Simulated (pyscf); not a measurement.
This saddle point was located with ωB97X-D3(BJ)/def2-SVP in PySCF.

```xyz
8

F      0.4727     2.1572    -0.8277
C     -0.3974     1.3956    -0.2600
F      0.3483     0.7334     1.1637
O     -0.7141     0.2818    -0.7161
Si    -0.4595    -0.8422     0.7966
F     -1.8670    -0.5829     1.5065
F     -0.5654    -2.0765    -0.2280
F      0.5384    -1.5239     1.8593
```
Charge 0, spin multiplicity 2.

Surface: doublet, charge 0. Lowest wavenumbers (cm⁻¹): 295i, 65, 90, 237, 259.

**Question.** What reaction is this the transition state of?

**Answer.** F–C•(F)–O–Si(F)(F)–F <-> O=C•–F + F–Si(F)(F)–F, an elimination read from left to right: C–F, O–Si broken and F–Si formed. At ωB97M-D3(BJ)/def2-TZVP it lies +29.7 kcal/mol from the left side (each side as separated species at their lowest minima found). This is the saddle that the search found; another between the same sides may lie lower.
